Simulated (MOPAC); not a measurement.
# Si3H6 (SMILES [SiH2]1[SiH2][SiH2]1) at PM7

We compute a geometry optimisation of Si3H6. 

The results are computed with MOPAC 23.2.5.

7 further runs of the same task are left out: 7 set aside as unsound or not needed.

## Step 1: The molecule

Si3H6 has 9 atoms, charge 0, and is taken as a singlet. As SMILES, `[SiH2]1[SiH2][SiH2]1`. All atoms were displaced at random from a relaxed shape. The run starts from this shape.

Bond lengths: Si1–Si2 2.321 Å, Si1–Si3 2.339 Å, Si2–Si3 2.319 Å, Si1–H4 1.482 Å, Si1–H5 1.466 Å, Si2–H6 1.473 Å, Si2–H7 1.507 Å, Si3–H8 1.502 Å, Si3–H9 1.475 Å. Some angles: Si1–Si2–Si3 60.6°, Si2–Si1–Si3 59.7°, Si1–Si3–Si2 59.8°, Si1–Si2–H6 120.1°, Si1–Si2–H7 117.5°, Si3–Si2–H6 119.6°, Si3–Si2–H7 118.1°, Si2–Si1–H4 118.1°, Si2–Si1–H5 119.3°, Si3–Si1–H4 117.1°.

## Step 2: A structure relaxation at PM7

The input, job.mop:

```
PM7 GNORM=0.01 GRADIENTS CYCLES=300 DISP BONDS AUX(PRECISION=9) THREADS=1
PM7 optimise
[SiH2]1[SiH2][SiH2]1
Si    -1.207284    -0.150188    -0.589575
Si     0.903391     0.813779    -0.557292
Si     0.296396    -0.657683     1.128581
H     -1.474204    -1.212799    -1.588242
H     -2.378347     0.673752    -0.273742
H      1.916257     0.408795    -1.546985
H      0.994351     2.279884    -0.221266
H      0.932655    -2.017553     1.165990
H      0.006801    -0.139241     2.479210
```

The run is started by

```bash
mopac job.mop
```

job.out:

```text
MOPAC v23.2.5
PM7 CALCULATION RESULTS
[...]
 *  GNORM      - EXIT WHEN GRADIENT NORM DROPS BELOW 0.010
[...]
           Empirical Formula: H6 Si3  =     9 atoms
      MOLECULAR POINT GROUP   :   C2v
[...]
 CYCLE:     1 TIME:   0.008 TIME LEFT:  2.00D  GRAD.:    74.438 HEAT:  45.00180
[...]
 CYCLE:    35 TIME:   0.004 TIME LEFT:  2.00D  GRAD.:     0.009 HEAT:  37.58920
[...]
     SCF FIELD WAS ACHIEVED
[...]
                              SUM =         37.58920 KCAL/MOL = FINAL HEAT OF FORMATION
          TOTAL ENERGY            =       -383.40490 EV
          ELECTRONIC ENERGY       =      -1102.96450 EV
          CORE-CORE REPULSION     =        719.55961 EV
          COSMO AREA              =        137.49 SQUARE ANGSTROMS
          COSMO VOLUME            =        137.65 CUBIC ANGSTROMS
          GRADIENT NORM           =          0.00948          =       0.00316 PER ATOM
          IONIZATION POTENTIAL    =         10.118860 EV
          HOMO LUMO ENERGIES (EV) =        -10.119 -1.410
          NO. OF FILLED LEVELS    =          9
          MOLECULAR WEIGHT        =         90.3039         POINT GROUP:  D3h
[...]
                             CARTESIAN COORDINATES
   1   Si       -1.130770539    -0.152662833    -0.551393875
   2   Si        0.851095900     0.777508369    -0.521012129
   3   Si        0.273990757    -0.621490362     1.061231192
   4    H       -1.449441863    -1.162211488    -1.560381596
   5    H       -2.321012209     0.650829196    -0.274638868
   6    H        1.856157599     0.389677504    -1.510098346
   7    H        0.986006493     2.203081849    -0.223617496
   8    H        0.893339106    -1.944552458     1.130378107
   9    H        0.022892857    -0.130510832     2.415784904
           Empirical Formula: H6 Si3  =     9 atoms
      MOLECULAR POINT GROUP   :   D3h
[...]
              NET ATOMIC CHARGES AND DIPOLE CONTRIBUTIONS
  ATOM NO.   TYPE          CHARGE      No. of ELECS.   s-Pop       p-Pop       d-Pop
    1         Si          -0.101333        4.1013     0.85480     3.14689     0.09965
    2         Si          -0.101318        4.1013     0.85481     3.14686     0.09964
    3         Si          -0.101320        4.1013     0.85481     3.14686     0.09965
    4          H           0.050667        0.9493     0.94933
    5          H           0.050659        0.9493     0.94934
    6          H           0.050660        0.9493     0.94934
    7          H           0.050660        0.9493     0.94934
    8          H           0.050657        0.9493     0.94934
    9          H           0.050668        0.9493     0.94933
 DIPOLE           X         Y         Z       TOTAL
 POINT-CHG.    -0.000    -0.000     0.000     0.000
 HYBRID         0.001     0.000     0.000     0.001
 SUM            0.000     0.000     0.000     0.000
[...]
 * JOB ENDED NORMALLY *
[...]
```

Wall time 0.22 s (1 thread of Intel Xeon Platinum 8259CL at 2.50GHz (Skylake/Cascade Lake), shared host).

Step by step:

| step | energy from the first frame kept (eV) | largest force (eV/Å) |
| --- | --- | --- |
| 0 | 0.0000 | 1.8902 |
| 2 | -0.2534 | 1.3613 |
| 4 | -0.3084 | 0.2653 |
| 6 | -0.3169 | 0.0945 |
| 8 | -0.3194 | 0.0665 |
| 10 | -0.3205 | 0.0485 |
| 12 | -0.3211 | 0.0260 |
| 14 | -0.3213 | 0.0108 |
| 16 | -0.3214 | 0.0155 |
| 18 | -0.3214 | 0.0061 |
| 20 | -0.3214 | 0.0081 |
| 22 | -0.3214 | 0.0059 |
| 24 | -0.3214 | 0.0051 |
| 26 | -0.3214 | 0.0022 |
| 28 | -0.3214 | 0.0019 |
| 30 | -0.3214 | 0.0006 |
| 32 | -0.3214 | 0.0007 |
| 34 | -0.3214 | 0.0003 |

After the run. Bond lengths: Si1–Si2 2.190 Å, Si1–Si3 2.189 Å, Si2–Si3 2.189 Å, Si1–H4 1.462 Å, Si1–H5 1.462 Å, Si2–H6 1.462 Å, Si2–H7 1.462 Å, Si3–H8 1.462 Å, Si3–H9 1.463 Å. Some angles: Si1–Si2–Si3 60.0°, Si2–Si1–Si3 60.0°, Si1–Si3–Si2 60.0°, Si1–Si2–H6 120.0°, Si1–Si2–H7 120.0°, Si3–Si2–H6 120.0°, Si3–Si2–H7 120.0°, Si2–Si1–H4 120.0°, Si2–Si1–H5 120.0°, Si3–Si1–H4 120.0°.

## Step 3: Summary of results

Level: PM7.

| quantity | value |
| --- | --- |
| total energy at the end | -14.08987 Eh |
| dipole moment | 0.00 D |
| HOMO energy | -10.12 eV |
| LUMO energy | -1.41 eV |
| HOMO–LUMO gap | 8.71 eV |
| dispersion energy | -0.61 kJ/mol |
| heat of formation | 37.6 kcal/mol |

What this shows: At the final geometry: Bond lengths: Si1–Si2 2.190 Å, Si1–Si3 2.189 Å, Si2–Si3 2.189 Å, Si1–H4 1.462 Å, Si1–H5 1.462 Å, Si2–H6 1.462 Å, Si2–H7 1.462 Å, Si3–H8 1.462 Å, Si3–H9 1.463 Å. Some angles: Si1–Si2–Si3 60.0°, Si2–Si1–Si3 60.0°, Si1–Si3–Si2 60.0°, Si1–Si2–H6 120.0°, Si1–Si2–H7 120.0°, Si3–Si2–H6 120.0°, Si3–Si2–H7 120.0°, Si2–Si1–H4 120.0°, Si2–Si1–H5 120.0°, Si3–Si1–H4 120.0°. The optimisation took 34 steps and changed the energy by -0.321 eV.
